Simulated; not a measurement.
Consider the substitution at a C–N bond: `C=C(N)O` + `FCS` → `C=C(O)SCF` + NH₃.

Program: an electronic-structure code. Geometries: PBE0-D4/def2-TZVP. ΔE: electronic, gas phase. CBS: MP2 limit from def2 TZ/QZ plus the TZ coupled-cluster correction, frozen cores. This one scheme is used for every species. DFT in def2-TZVPP. B3LYP here is the variant with VWN-RPA as its local correlation; programs differ in this. One conformer a species, not always the lowest.

```
             level  ΔE (kJ/mol)
           PBE0-D4          2.1
               PBE          0.0
            r2SCAN          0.8
              PBE0          6.4
             B3LYP          7.4
    MP2/def2-TZVPP         -7.6
SCS-MP2/def2-TZVPP         -3.7
     HF/def2-QZVPP         25.4
```

(1) What does CCSD(T)/CBS give? (Best estimate.)

Largest T1 diagnostic among the species: 0.013.

Results:

(1) The program gave: -6.8 kJ/mol. The listed levels differ from it by 8.9, 6.8, 7.6, 13.2, 14.2, -0.8, 3.1, 32.2 kJ/mol.

From PBE to PBE0 (25 % exact exchange), in def2-TZVPP and without D4, ΔE moves by +6.4 kJ/mol. The D4 term adds −7.8 kJ/mol with B3LYP and −4.4 kJ/mol with PBE0; it sums over pairs of atoms, weighted by their polarisabilities, and B3LYP, whose exchange is more repulsive, gets the larger term. In def2-TZVPP, CCSD(T) changes the Hartree–Fock value by −29.1 kJ/mol (the triples alone add −6.1 kJ/mol) and MP2 changes it by −32.9 kJ/mol.

CCSD(T)/CBS has its own doubt, a few kJ/mol and more with outer-core shells, so smaller differences from it don't rank the levels.

Wall-clock times of runs on species here (4 to 11 atoms): PBE0-D4/def2-TZVPP single point (4 runs), 0.46 to 4.2 s each; MP2/def2-QZVPP single point (3 runs), 7 to 30 s each; PBE0-D4/def2-TZVP relaxation (4 runs), 2.4 to 37 s each; CCSD(T)/def2-TZVPP single point (4 runs), 1.6 s to 2.3 min each. They ran on 2 to 4 threads of various AMD EPYC, Arm Neoverse and Intel Xeon processors. The hosts were shared, and the program was a development build.
